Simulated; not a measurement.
Z-matrix (Å, degrees):
```
C
N 1 1.445
H 1 1.095 2 112.5
H 1 1.095 2 112.5 3 -122.4
H 1 1.090 2 108.6 3 118.8
C 2 1.261 1 121.4 3 61.2
C 6 1.485 2 127.8 1 0.0
O 6 1.347 2 119.9 1 180.0
N 7 1.263 6 125.6 2 179.8
H 7 1.089 6 115.6 2 -0.2
H 8 0.966 6 106.1 2 -0.0
H 9 1.022 7 110.0 6 0.0
```

Total charge 0; spin multiplicity 1.

Problem. List the PBE0/def2-TZVPP orbital energies in eV. (Best estimate.)

Solution. The calculation gave: Occupied: -523.93, -391.57, -391.42, -281.07, -279.85, -278.99, -30.62, -26.07, -25.67, -20.28, -18.82, -17.11, -14.73, -14.34, -13.08, -12.41, -12.09, -11.73, -11.25, -9.77, -8.89, -7.89, -7.38. Lowest empty: -1.78, 1.20, 1.43, 2.17, 2.54, 2.88, 3.16, 3.48.
